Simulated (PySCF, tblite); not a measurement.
# C₄H₇ radical: changes of charge, part 2 of 3

tblite 0.8.0 and PySCF 2.14.0. Atoms count from 0. The steps go on from the part before.

### 13 Single point (C₄H₇+, C=C([CH2+])C): wB97X-D3(BJ)/ma-def2-TZVP

Geometry: PBE0-D3(BJ)/ma-def2-SVP.

The job: settings as JSON, then the geometry in Å.

```
{"job": {"kind": "sp", "xc": "wB97X", "basis": "ma-def2-TZVP", "d3": "d3bj", "grid": 2}, "charge": 1, "multiplicity": 1}
C     -0.280429     1.359994    -0.474979
C      0.083208     0.091469    -0.039004
C      1.456740    -0.111594     0.028298
C     -0.913114    -0.965122     0.327018
H     -1.332401     1.662472    -0.548557
H      0.472450     2.105558    -0.754544
H      1.880935    -1.059033     0.383697
H      2.164901     0.671194    -0.266006
H     -1.881365    -0.527342     0.601642
H     -1.079048    -1.637673    -0.530006
H     -0.556352    -1.577010     1.166442
```

Log:

```text
coarse grid: 8688 points
cycle   1  E = -156.4010380825  dE =  6.717e-01  |g| = 3.264e-01  |ddm| = 2.248e+00
cycle   2  E = -156.4321700354  dE = -3.113e-02  |g| = 1.758e-01  |ddm| = 5.900e-01
cycle   3  E = -156.4395464775  dE = -7.376e-03  |g| = 2.522e-02  |ddm| = 1.785e-01
cycle   4  E = -156.4397636871  dE = -2.172e-04  |g| = 8.659e-03  |ddm| = 9.197e-02
cycle   5  E = -156.4397825793  dE = -1.889e-05  |g| = 2.225e-03  |ddm| = 1.218e-02
cycle   6  E = -156.4397842993  dE = -1.720e-06  |g| = 6.943e-04  |ddm| = 5.991e-03
final grid: 82440 points
cycle   7  E = -156.4262396788  dE = -3.271e-05  |g| = 2.272e-03  |ddm| = 5.498e-02
cycle   8  E = -156.4262406061  dE = -9.273e-07  |g| = 1.259e-03  |ddm| = 4.898e-03
cycle   9  E = -156.4262409490  dE = -3.429e-07  |g| = 2.998e-04  |ddm| = 1.215e-03
cycle  10  E = -156.4262409689  dE = -1.983e-08  |g| = 1.598e-04  |ddm| = 4.108e-04
cycle  11  E = -156.4262409755  dE = -6.666e-09  |g| = 1.707e-05  |ddm| = 1.383e-04
converged SCF energy = -156.4262409755
```

Run time: 6 s. Hardware: 1 thread of Arm Neoverse V1, shared host.

### 14 Single point (C₄H₇ radical): wB97X-D3(BJ)/ma-def2-TZVP in acetonitrile

Geometry: PBE0-D3(BJ)/ma-def2-SVP.

The job: settings as JSON, then the geometry in Å.

```
{"job": {"kind": "sp", "xc": "wB97X", "basis": "ma-def2-TZVP", "d3": "d3bj", "grid": 2, "solvent": "acetonitrile"}, "charge": 0, "multiplicity": 2}
C     -0.327041     1.374951    -0.480361
C      0.119720     0.134582    -0.040224
C      1.479841    -0.152175     0.043685
C     -0.882970    -0.930985     0.329668
H     -1.392550     1.608607    -0.540480
H      0.379680     2.153390    -0.779069
H      1.836886    -1.122314     0.397472
H      2.229408     0.589762    -0.242827
H     -1.855097    -0.495516     0.600687
H     -1.050280    -1.615638    -0.517694
H     -0.531673    -1.537431     1.177197
```

Log:

```text
final grid: 82440 points
cycle   1  E = -156.7056068537  dE = -2.674e-02  |g| = 1.481e-01  |ddm| = 3.618e-01
cycle   2  E = -156.7134622434  dE = -7.855e-03  |g| = 9.300e-02  |ddm| = 2.119e-01
cycle   3  E = -156.7177480788  dE = -4.286e-03  |g| = 1.172e-02  |ddm| = 6.374e-02
cycle   4  E = -156.7181112774  dE = -3.632e-04  |g| = 6.859e-03  |ddm| = 2.736e-02
cycle   5  E = -156.7182175084  dE = -1.062e-04  |g| = 1.769e-03  |ddm| = 1.677e-02
cycle   6  E = -156.7182253102  dE = -7.802e-06  |g| = 4.806e-04  |ddm| = 6.056e-03
cycle   7  E = -156.7182256378  dE = -3.276e-07  |g| = 2.535e-04  |ddm| = 1.147e-03
cycle   8  E = -156.7182256952  dE = -5.738e-08  |g| = 4.877e-05  |ddm| = 4.565e-04
cycle   9  E = -156.7182256994  dE = -4.185e-09  |g| = 1.146e-05  |ddm| = 2.095e-04
converged SCF energy = -156.7182256994
```

Wall time 11 s (1 thread of Arm Neoverse V1, shared host); peak memory 0.68 GiB.

### 15 Single point (C4H7+, C=C([CH2+])C): wB97X-D3(BJ)/ma-def2-TZVP in acetonitrile

Geometry: PBE0-D3(BJ)/ma-def2-SVP.

The job: settings as JSON, then the geometry in Å.

```
{"job": {"kind": "sp", "xc": "wB97X", "basis": "ma-def2-TZVP", "d3": "d3bj", "grid": 2, "solvent": "acetonitrile"}, "charge": 1, "multiplicity": 1}
C     -0.280429     1.359994    -0.474979
C      0.083208     0.091469    -0.039004
C      1.456740    -0.111594     0.028298
C     -0.913114    -0.965122     0.327018
H     -1.332401     1.662472    -0.548557
H      0.472450     2.105558    -0.754544
H      1.880935    -1.059033     0.383697
H      2.164901     0.671194    -0.266006
H     -1.881365    -0.527342     0.601642
H     -1.079048    -1.637673    -0.530006
H     -0.556352    -1.577010     1.166442
```

Log:

```text
final grid: 82440 points
cycle   1  E = -156.5210371945  dE = -6.607e-04  |g| = 9.727e-03  |ddm| = 2.194e-01
cycle   2  E = -156.5210942613  dE = -5.707e-05  |g| = 4.032e-03  |ddm| = 5.340e-02
cycle   3  E = -156.5211018750  dE = -7.614e-06  |g| = 1.832e-03  |ddm| = 1.247e-02
cycle   4  E = -156.5211037209  dE = -1.846e-06  |g| = 5.293e-04  |ddm| = 6.441e-03
cycle   5  E = -156.5211038211  dE = -1.002e-07  |g| = 1.345e-04  |ddm| = 8.216e-04
cycle   6  E = -156.5211038324  dE = -1.135e-08  |g| = 5.144e-05  |ddm| = 4.039e-04
cycle   7  E = -156.5211038337  dE = -1.212e-09  |g| = 1.768e-05  |ddm| = 1.498e-04
converged SCF energy = -156.5211038337
```

Run time: 6.2 s. Hardware: 1 thread of Arm Neoverse V1, shared host; peak memory 0.68 GiB.

### 16 Single point (C4H7+ (triplet)): wB97X-D3(BJ)/ma-def2-TZVP

Geometry: PBE0-D3(BJ)/ma-def2-SVP, that of another charge or spin state.

The job: settings as JSON, then the geometry in Å.

```
{"job": {"kind": "sp", "xc": "wB97X", "basis": "ma-def2-TZVP", "d3": "d3bj", "grid": 2}, "charge": 1, "multiplicity": 3}
C     -0.327041     1.374951    -0.480361
C      0.119720     0.134582    -0.040224
C      1.479841    -0.152175     0.043685
C     -0.882970    -0.930985     0.329668
H     -1.392550     1.608607    -0.540480
H      0.379680     2.153390    -0.779069
H      1.836886    -1.122314     0.397472
H      2.229408     0.589762    -0.242827
H     -1.855097    -0.495516     0.600687
H     -1.050280    -1.615638    -0.517694
H     -0.531673    -1.537431     1.177197
```

Log:

```text
coarse grid: 8688 points
cycle   1  E = -156.3189702185  dE =  7.352e-01  |g| = 2.411e-01  |ddm| = 1.622e+00
cycle   2  E = -156.3499181883  dE = -3.095e-02  |g| = 1.506e-01  |ddm| = 3.870e-01
cycle   3  E = -156.3614586365  dE = -1.154e-02  |g| = 3.255e-02  |ddm| = 1.450e-01
cycle   4  E = -156.3622656490  dE = -8.070e-04  |g| = 1.120e-02  |ddm| = 7.888e-02
cycle   5  E = -156.3624049610  dE = -1.393e-04  |g| = 5.095e-03  |ddm| = 1.408e-02
cycle   6  E = -156.3624649674  dE = -6.001e-05  |g| = 1.908e-03  |ddm| = 1.139e-02
cycle   7  E = -156.3624768627  dE = -1.190e-05  |g| = 8.798e-04  |ddm| = 4.911e-03
cycle   8  E = -156.3624784705  dE = -1.608e-06  |g| = 2.606e-04  |ddm| = 2.069e-03
final grid: 82440 points
cycle   9  E = -156.3492297920  dE = -3.264e-05  |g| = 1.456e-03  |ddm| = 4.115e-02
cycle  10  E = -156.3492307198  dE = -9.278e-07  |g| = 6.952e-04  |ddm| = 3.805e-03
cycle  11  E = -156.3492309426  dE = -2.228e-07  |g| = 1.440e-04  |ddm| = 7.736e-04
cycle  12  E = -156.3492309616  dE = -1.903e-08  |g| = 4.937e-05  |ddm| = 2.835e-04
cycle  13  E = -156.3492309642  dE = -2.559e-09  |g| = 2.187e-05  |ddm| = 7.432e-05
converged SCF energy = -156.3492309642
```

Wall time 13 s (1 thread of Arm Neoverse V1, shared host).

### 17 Single point (C4H7−): wB97X-D3(BJ)/ma-def2-TZVP

Geometry: PBE0-D3(BJ)/ma-def2-SVP, that of another charge or spin state.

The job, as its differences from that of step 16:

```diff
@@ -1,2 +1,2 @@
-{"job": {"kind": "sp", "xc": "wB97X", "basis": "ma-def2-TZVP", "d3": "d3bj", "grid": 2}, "charge": 1, "multiplicity": 3}
+{"job": {"kind": "sp", "xc": "wB97X", "basis": "ma-def2-TZVP", "d3": "d3bj", "grid": 2}, "charge": -1, "multiplicity": 1}
 C     -0.327041     1.374951    -0.480361
```

Log:

```text
coarse grid: 8688 points
cycle   1  E = -156.6604785627  dE =  3.937e-01  |g| = 4.787e-01  |ddm| = 2.346e+00
cycle   2  E = -156.6944279025  dE = -3.395e-02  |g| = 4.167e-01  |ddm| = 1.075e+00
cycle   3  E = -156.7390463750  dE = -4.462e-02  |g| = 2.768e-02  |ddm| = 4.198e-01
cycle   4  E = -156.7394245073  dE = -3.781e-04  |g| = 1.730e-02  |ddm| = 8.655e-02
cycle   5  E = -156.7395169988  dE = -9.249e-05  |g| = 4.017e-03  |ddm| = 2.934e-02
cycle   6  E = -156.7395330162  dE = -1.602e-05  |g| = 1.726e-03  |ddm| = 2.244e-02
cycle   7  E = -156.7395355405  dE = -2.524e-06  |g| = 7.790e-04  |ddm| = 9.236e-03
final grid: 82440 points
cycle   8  E = -156.7266897552  dE = -3.168e-05  |g| = 2.517e-03  |ddm| = 6.556e-02
cycle   9  E = -156.7266906805  dE = -9.253e-07  |g| = 1.832e-03  |ddm| = 1.214e-02
cycle  10  E = -156.7266915121  dE = -8.316e-07  |g| = 2.279e-04  |ddm| = 2.997e-03
cycle  11  E = -156.7266915290  dE = -1.688e-08  |g| = 1.159e-04  |ddm| = 2.837e-03
cycle  12  E = -156.7266915324  dE = -3.458e-09  |g| = 1.797e-05  |ddm| = 8.888e-04
converged SCF energy = -156.7266915324
```

Wall time 5.9 s (1 thread of Arm Neoverse V1, shared host).

### 18 Optimising the geometry with GFN2-xTB

This step treats C₄H₇−, `C=C([CH2-])C`.

The job: settings as JSON, then the geometry in Å.

```
{"job": {"kind": "relax", "xc": "GFN2-xTB", "basis": "xTB"}, "charge": -1, "multiplicity": 1}
C     -0.310800     1.368800    -0.485600
C      0.109000     0.143200    -0.063200
C      1.497300    -0.159800     0.046900
C     -0.885500    -0.916400     0.309100
H     -1.395800     1.604800    -0.529100
H      0.368700     2.151700    -0.787800
H      1.837300    -1.116500     0.386500
H      2.240900     0.598800    -0.237800
H     -1.846100    -0.502400     0.599500
H     -1.059600    -1.618300    -0.512400
H     -0.538600    -1.541400     1.170300
```

Log:

```text
step      E/eV     max force
  0    -332.36788    2.783
  1    -332.44686    1.461
  2    -332.46759    0.268
  3    -332.47136    0.176
  4    -332.47788    0.188
  5    -332.48020    0.183
  6    -332.48387    0.132
  7    -332.48549    0.123
  8    -332.48749    0.138
  9    -332.48923    0.141
 10    -332.49136    0.122
 11    -332.49343    0.134
 12    -332.49499    0.103
 13    -332.49567    0.060
 14    -332.49590    0.032
 15    -332.49601    0.026
 16    -332.49608    0.022
 17    -332.49612    0.014
 18    -332.49614    0.012
 19    -332.49616    0.010
 20    -332.49617    0.010
```

Along the way:

```csv
step,energy from step 0 (eV),largest force (eV/Å)
0,0.0000,2.7831
1,-0.0790,1.4609
2,-0.0997,0.2675
3,-0.1035,0.1765
4,-0.1100,0.1884
5,-0.1123,0.1827
6,-0.1160,0.1319
7,-0.1176,0.1232
8,-0.1196,0.1382
9,-0.1214,0.1414
10,-0.1235,0.1218
11,-0.1255,0.1338
12,-0.1271,0.1033
13,-0.1278,0.0601
14,-0.1280,0.0316
15,-0.1281,0.0258
16,-0.1282,0.0220
17,-0.1282,0.0145
18,-0.1283,0.0122
19,-0.1283,0.0100
20,-0.1283,0.0104
```

Close pairs (by a distance rule), those that changed most:

```csv
bond,before (Å),after (Å),change (Å)
C1–C2,1.425,1.377,-0.048
C0–H4,1.111,1.084,-0.027
C3–H10,1.119,1.093,-0.026
C1–C3,1.500,1.520,+0.020
C2–H7,1.100,1.082,-0.018
C0–C1,1.363,1.377,+0.014
C2–H6,1.071,1.084,+0.013
C3–H8,1.086,1.093,+0.007
```

The end geometry stands in the next job.

### 19 Vibrational analysis with GFN2-xTB

The job: settings as JSON, then the geometry in Å.

```
{"job": {"kind": "ir", "xc": "GFN2-xTB", "basis": "xTB"}, "charge": -1, "multiplicity": 1}
C     -0.356899     1.373244    -0.490566
C      0.156157     0.170819    -0.057940
C      1.484157    -0.174912     0.059694
C     -0.853576    -0.903297     0.313811
H     -1.423556     1.562188    -0.530648
H      0.283831     2.192079    -0.791047
H      1.792558    -1.160035     0.390116
H      2.278550     0.507797    -0.212092
H     -1.816616    -0.465022     0.586525
H     -1.027152    -1.584984    -0.527198
H     -0.500682    -1.505303     1.155472
```

Log:

```text
mode    cm-1     km/mol
  1      27.4      0.02
  2      48.7      0.06
  3     252.9     87.50
  4     410.5      2.52
  5     420.9      3.26
  6     498.6      1.51
  7     533.1      0.07
  8     627.8      3.02
  9     878.8      2.66
 10     933.7      2.68
 11    1024.6      6.52
 12    1027.3     10.26
 13    1040.1      0.65
 14    1334.6     31.09
 15    1389.4      8.21
 16    1434.0    110.96
 17    1508.8      3.73
 18    1518.7      1.69
 19    1521.8      0.57
 20    1661.7    363.26
 21    2899.1    149.59
 22    2940.7     40.20
 23    2957.7     67.41
 24    2970.2    462.65
 25    2986.9    255.20
 26    3002.5     29.32
 27    3018.6    316.57
ZPE 232.490  H(298)-E 251.877  G(298)-E 157.474 kJ/mol  S 316.63 J/(mol K)
```

The strongest bands and the atoms that carry them (share of the mass-weighted mode):

```csv
cm⁻¹,km/mol,atoms
253,87.5,"C0 15 %, C1 15 %, C2 15 %, H4 14 %"
1434,111.0,"H6 25 %, H4 25 %, H7 19 %, H5 19 %"
1662,363.3,"C1 59 %, C0 17 %, C2 16 %"
2899,149.6,H9 87 %
2958,67.4,"H8 56 %, H10 27 %"
2970,462.6,"H4 42 %, H6 40 %"
2987,255.2,"H6 45 %, H4 37 %"
3019,316.6,"H7 47 %, H5 41 %"
```

### 20 Geometry optimisation at PBE0-D3(BJ)/ma-def2-SVP

This step treats C₄H₇−, `C=C([CH2-])C`.

The job, as its differences from that of step 19:

```diff
@@ -1,2 +1,2 @@
-{"job": {"kind": "ir", "xc": "GFN2-xTB", "basis": "xTB"}, "charge": -1, "multiplicity": 1}
+{"job": {"xc": "PBE0", "basis": "ma-def2-SVP", "d3": "d3bj", "grid": 1, "kind": "geom"}, "charge": -1, "multiplicity": 1}
 C     -0.356899     1.373244    -0.490566
```

Log:

```text
step   0  E = -156.28596712  max force = 0.012278
step   1  E = -156.28757760  max force = 0.001386
step   2  E = -156.28758809  max force = 0.000152
optimisation converged
```

Run time: 8.3 s. Hardware: 1 thread of Arm Neoverse V1, shared host.

Relaxation path:

```csv
step,energy from step 0 (eV),largest force component (eV/Å)
0,0.0000,0.6314
1,-0.0438,0.0713
2,-0.0441,0.0078
```

Close pairs (by a distance rule), those that changed most:

```csv
bond,before (Å),after (Å),change (Å)
C1–C2,1.377,1.398,+0.021
C0–C1,1.377,1.398,+0.021
C2–H7,1.082,1.096,+0.014
C0–H5,1.082,1.096,+0.014
C2–H6,1.084,1.095,+0.011
C0–H4,1.084,1.095,+0.011
C3–H10,1.093,1.104,+0.010
C3–H8,1.093,1.103,+0.010
```

The final coordinates are the input of the step that follows.

```csv
at the end point,value
point group (found at 0.08 Å tolerance),C1
"rotational constants (GHz, main isotopes)","9.283, 9.256, 4.775"
```

### 21 Harmonic vibrations (C4H7−, C=C([CH2-])C): PBE0-D3(BJ)/ma-def2-SVP

The job: settings as JSON, then the geometry in Å.

```
{"job": {"xc": "PBE0", "basis": "ma-def2-SVP", "d3": "d3bj", "grid": 2, "kind": "hessian"}, "charge": -1, "multiplicity": 1}
C     -0.372761     1.395363    -0.483278
C      0.161582     0.179539    -0.047330
C      1.504836    -0.187702     0.076853
C     -0.852061    -0.901007     0.295461
H     -1.455376     1.553315    -0.525923
H      0.271427     2.220614    -0.807394
H      1.787202    -1.181183     0.441004
H      2.313818     0.498483    -0.197881
H     -1.823871    -0.465980     0.583308
H     -1.025907    -1.565509    -0.569798
H     -0.498762    -1.532083     1.129169
```

Log:

```text
coarse grid: 8688 points
cycle   1  E = -156.1473479399  dE =  2.098e-01  |g| = 5.761e-01  |ddm| = 3.490e+00
cycle   2  E = -155.4101299937  dE =  7.372e-01  |g| = 1.237e+00  |ddm| = 3.981e+02
cycle   3  E = -156.2433150584  dE = -8.332e-01  |g| = 2.324e-01  |ddm| = 3.980e+02
cycle   4  E = -156.2589770333  dE = -1.566e-02  |g| = 1.042e-01  |ddm| = 4.619e-01
cycle   5  E = -156.2630787563  dE = -4.102e-03  |g| = 3.235e-02  |ddm| = 2.820e-01
cycle   6  E = -156.2633583226  dE = -2.796e-04  |g| = 1.268e-02  |ddm| = 7.357e-02
cycle   7  E = -156.2633955486  dE = -3.723e-05  |g| = 3.498e-03  |ddm| = 1.702e-02
cycle   8  E = -156.2633985298  dE = -2.981e-06  |g| = 1.369e-03  |ddm| = 6.789e-03
final grid: 82440 points
cycle   9  E = -156.2875960812  dE = -1.409e-05  |g| = 6.894e-03  |ddm| = 5.897e-02
cycle  10  E = -156.2875824227  dE =  1.366e-05  |g| = 9.665e-03  |ddm| = 2.632e-02
cycle  11  E = -156.2876100852  dE = -2.766e-05  |g| = 1.047e-03  |ddm| = 1.416e-02
cycle  12  E = -156.2876103865  dE = -3.013e-07  |g| = 1.514e-04  |ddm| = 1.708e-03
cycle  13  E = -156.2876103920  dE = -5.480e-09  |g| = 8.536e-05  |ddm| = 7.650e-04
cycle  14  E = -156.2876103940  dE = -2.004e-09  |g| = 1.029e-05  |ddm| = 3.260e-04
cycle  15  E = -156.2876103940  dE = -3.769e-11  |g| = 5.418e-06  |ddm| = 1.442e-04
converged SCF energy = -156.2876103940

mode    cm-1
  1      83.9
  2     300.8
  3     408.0
  4     422.0
  5     430.3
  6     479.5
  7     521.2
  8     685.3
  9     860.4
 10     937.5
 11    1008.8
 12    1020.3
 13    1028.1
 14    1309.3
 15    1364.4
 16    1374.2
 17    1437.1
 18    1455.1
 19    1477.8
 20    1569.7
 21    3016.6
 22    3094.5
 23    3111.4
 24    3124.3
 25    3132.6
 26    3216.0
 27    3218.2
ZPE 239.775  H(298)-E 257.265  G(298)-E 167.660 kJ/mol  S 300.54 J/(mol K)
```

Wall time 2.1 min (1 thread of Arm Neoverse V1, shared host); peak memory 1.6 GiB.

Zero-point energy 239.78 kJ/mol (xTB gave 232.49).

### 22 Single point (C₄H₇ radical): wB97X-D3(BJ)/ma-def2-TZVP

Geometry: PBE0-D3(BJ)/ma-def2-SVP, that of another charge or spin state.

The job, as its differences from that of step 21:

```diff
@@ -1,2 +1,2 @@
-{"job": {"xc": "PBE0", "basis": "ma-def2-SVP", "d3": "d3bj", "grid": 2, "kind": "hessian"}, "charge": -1, "multiplicity": 1}
+{"job": {"kind": "sp", "xc": "wB97X", "basis": "ma-def2-TZVP", "d3": "d3bj", "grid": 2}, "charge": 0, "multiplicity": 2}
 C     -0.372761     1.395363    -0.483278
```

Log:

```text
coarse grid: 8688 points
cycle   1  E = -156.7078396298  dE =  2.995e-01  |g| = 1.369e-01  |ddm| = 1.621e+00
cycle   2  E = -156.7219545543  dE = -1.411e-02  |g| = 5.098e-02  |ddm| = 2.211e-01
cycle   3  E = -156.7240895702  dE = -2.135e-03  |g| = 2.575e-02  |ddm| = 7.079e-02
cycle   4  E = -156.7248590831  dE = -7.695e-04  |g| = 9.454e-03  |ddm| = 3.763e-02
cycle   5  E = -156.7251118149  dE = -2.527e-04  |g| = 5.282e-03  |ddm| = 2.048e-02
cycle   6  E = -156.7251731822  dE = -6.137e-05  |g| = 1.662e-03  |ddm| = 1.171e-02
cycle   7  E = -156.7251784763  dE = -5.294e-06  |g| = 4.290e-04  |ddm| = 4.415e-03
final grid: 82440 points
cycle   8  E = -156.7120987374  dE = -3.284e-05  |g| = 1.666e-03  |ddm| = 4.197e-02
cycle   9  E = -156.7121000105  dE = -1.273e-06  |g| = 1.005e-03  |ddm| = 4.727e-03
cycle  10  E = -156.7121005367  dE = -5.261e-07  |g| = 2.405e-04  |ddm| = 9.251e-04
cycle  11  E = -156.7121006157  dE = -7.903e-08  |g| = 1.312e-04  |ddm| = 4.953e-04
cycle  12  E = -156.7121006381  dE = -2.242e-08  |g| = 6.058e-05  |ddm| = 1.825e-04
cycle  13  E = -156.7121006492  dE = -1.112e-08  |g| = 1.256e-05  |ddm| = 2.003e-04
cycle  14  E = -156.7121006497  dE = -4.666e-10  |g| = 5.136e-06  |ddm| = 3.929e-05
converged SCF energy = -156.7121006497
```

Wall time 14 s (1 thread of Arm Neoverse V1, shared host).

### 23 Single point (C4H7−, C=C([CH2-])C): wB97X-D3(BJ)/ma-def2-TZVP

Geometry: PBE0-D3(BJ)/ma-def2-SVP.

The job, as its differences from that of step 22:

```diff
@@ -1,2 +1,2 @@
-{"job": {"kind": "sp", "xc": "wB97X", "basis": "ma-def2-TZVP", "d3": "d3bj", "grid": 2}, "charge": 0, "multiplicity": 2}
+{"job": {"kind": "sp", "xc": "wB97X", "basis": "ma-def2-TZVP", "d3": "d3bj", "grid": 2}, "charge": -1, "multiplicity": 1}
 C     -0.372761     1.395363    -0.483278
```

Log:

```text
coarse grid: 8688 points
cycle   1  E = -156.6681507853  dE =  3.392e-01  |g| = 4.600e-01  |ddm| = 2.341e+00
cycle   2  E = -156.7023330089  dE = -3.418e-02  |g| = 3.908e-01  |ddm| = 1.056e+00
cycle   3  E = -156.7416065541  dE = -3.927e-02  |g| = 2.724e-02  |ddm| = 3.894e-01
cycle   4  E = -156.7419712132  dE = -3.647e-04  |g| = 1.798e-02  |ddm| = 8.690e-02
cycle   5  E = -156.7420674658  dE = -9.625e-05  |g| = 3.919e-03  |ddm| = 2.848e-02
cycle   6  E = -156.7420827162  dE = -1.525e-05  |g| = 1.643e-03  |ddm| = 2.203e-02
cycle   7  E = -156.7420850100  dE = -2.294e-06  |g| = 7.390e-04  |ddm| = 8.763e-03
final grid: 82440 points
cycle   8  E = -156.7291894425  dE = -3.122e-05  |g| = 2.447e-03  |ddm| = 6.583e-02
cycle   9  E = -156.7291903368  dE = -8.943e-07  |g| = 1.761e-03  |ddm| = 1.135e-02
cycle  10  E = -156.7291911046  dE = -7.678e-07  |g| = 2.252e-04  |ddm| = 2.710e-03
cycle  11  E = -156.7291911219  dE = -1.730e-08  |g| = 1.146e-04  |ddm| = 2.803e-03
cycle  12  E = -156.7291911254  dE = -3.517e-09  |g| = 1.972e-05  |ddm| = 9.788e-04
converged SCF energy = -156.7291911254
```

It took 6 s on 1 thread of Arm Neoverse V1, shared host.

### 24 Single point (C₄H₇−, C=C([CH2-])C): wB97X-D3(BJ)/ma-def2-TZVP in acetonitrile

Geometry: PBE0-D3(BJ)/ma-def2-SVP.

The job, as its differences from that of step 23:

```diff
@@ -1,2 +1,2 @@
-{"job": {"kind": "sp", "xc": "wB97X", "basis": "ma-def2-TZVP", "d3": "d3bj", "grid": 2}, "charge": -1, "multiplicity": 1}
+{"job": {"kind": "sp", "xc": "wB97X", "basis": "ma-def2-TZVP", "d3": "d3bj", "grid": 2, "solvent": "acetonitrile"}, "charge": -1, "multiplicity": 1}
 C     -0.372761     1.395363    -0.483278
```

Log:

```text
final grid: 82440 points
cycle   1  E = -156.8208998885  dE = -2.907e-03  |g| = 3.493e-02  |ddm| = 5.224e-01
cycle   2  E = -156.8212597777  dE = -3.599e-04  |g| = 2.336e-02  |ddm| = 1.504e-01
cycle   3  E = -156.8214190511  dE = -1.593e-04  |g| = 4.098e-03  |ddm| = 3.475e-02
cycle   4  E = -156.8214348980  dE = -1.585e-05  |g| = 1.532e-03  |ddm| = 3.629e-02
cycle   5  E = -156.8214356303  dE = -7.323e-07  |g| = 2.632e-04  |ddm| = 4.061e-03
cycle   6  E = -156.8214357043  dE = -7.400e-08  |g| = 1.158e-04  |ddm| = 1.831e-03
cycle   7  E = -156.8214357118  dE = -7.474e-09  |g| = 4.009e-05  |ddm| = 5.164e-04
converged SCF energy = -156.8214357118
```

Run time: 6.2 s. Hardware: 1 thread of Arm Neoverse V1, shared host; peak memory 0.71 GiB.

(Continued in part 3 of 3.)
